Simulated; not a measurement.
Job for the program: R-CCSD(T)/cc-pVQZ on CH2O2 (SMILES O=CO), a point of a torsion scan.

Input:
```yaml
crystal:
  periodic: [false, false, false]
  atoms:
    - {symbol: O, position_ang: [-1.37290142, -0.84883932, -0.15331612]}
    - {symbol: C, position_ang: [-0.44739613, -0.12548584, 0.01530766]}
    - {symbol: O, position_ang: [0.81269574, -0.46562114, -0.26096465]}
    - {symbol: H, position_ang: [-0.55293204, 0.90367608, 0.42060364]}
    - {symbol: H, position_ang: [1.45658120, 0.22780400, -0.07102681]}
basis:
  gaussian:
    orbitals: cc-pVQZ
magnetization: {spin_polarized: false}
correlation: {method: ccsd_t, electrons: outside_noble_gas}
scf: {lower_state_search: off}
```

The head of its log:

```
WARN dft: RAYON_NUM_THREADS=2 ignored (pool sized by the plan → 2); use --threads N
Functional definition: HF
these checks for a lower state are left out or cut short: stability, starts, cluster_reference, orbital_swaps, neighbouring_geometries, increment
integrals: 1.17 GiB planned
1365 factors; integrals over basis functions are off by at most 9.5e-4 eV
mean field: 0.63 GiB planned
mean field evaluation 1: about -5135.6618 eV, gradient 4.2e1 eV
mean field evaluation 2: about -5135.6626 eV, gradient 4.2e1 eV
mean field evaluation 4: about -5138.7965 eV, gradient 3.4e0 eV
mean field evaluation 8: about -5138.8403 eV, gradient 4.6e-1 eV
mean field -5138.84228875 eV, -188.8489708790 hartree, gradient 2.8e-6 eV, S^2 0.000000; 0 other end points of the search recorded, 0 dependent functions left out
3 core orbitals not correlated
reference -5138.84228875 eV, -188.8489708790 hartree; 9, 9 occupied and 213, 213 virtual orbitals, 1365 factors
```

Give the final energy of this run.

-189.5538 hartree (reference determinant -188.8490, T1 diagnostic 0.016).
